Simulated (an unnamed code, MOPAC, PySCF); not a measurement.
Complex: HF (SMILES F) (first 2 atoms) with HF (SMILES F); geometry from B3LYP-D3(BJ)/def2-TZVP, rigid monomers moved along the line of their centres of mass till F1···H4 is 1.62 Å.
(charge 0, multiplicity 1):
| atom | x (Å) | y (Å) | z (Å) |
|---|---|---|---|
| F | -0.0019 | -0.0457 | 0.2412 |
| H | -0.5306 | -0.7020 | -0.1468 |
| F | -0.1350 | -0.3196 | 2.7580 |
| H | 0.0102 | -0.0978 | 1.8647 |

Interaction energies are E(AB) − E(A) − E(B) at the monomers' geometry in the complex; basis-set methods are counterpoise corrected. Rows marked so take none.

Frozen-core correlation. CBS(a, b) extrapolates the correlation energy as X⁻³ and adds the Hartree–Fock energy of set b. Rows in 6-311+G**, 6-31G* carry no dispersion term and start afresh at each structure (6-31G* with six Cartesian d functions). MP2/6-31G* freezes PySCF's default core. The state reached by PM3, PM6 isn't checked.

Programs: unnamed code; MOPAC for PM3, PM6 (differences of heats of formation); PySCF for 6-311+G** rows, 6-31G* rows. Each number belongs to the level named beside it.

| level | interaction energy (kcal/mol) |
|---|---|
| PM3 | -3.66 |
| PM6 | 6.79 |
| HF/aug-cc-pVDZ | -2.53 |
| PBE/def2-TZVPPD | -3.94 |
| B3LYP/6-311+G** (no counterpoise) | -4.22 |
| MP2/6-31G* | ___ |
| MP2/aug-cc-pVDZ | -2.78 |
| SCS-MP2/aug-cc-pVTZ | -2.82 |
| CCSD(T)/CBS(aug-cc-pVTZ, aug-cc-pVQZ) | -3.97 |

Problem. Fill in the missing entries.

Solution. 
- MP2/6-31G*, interaction energy (kcal/mol): -3.57
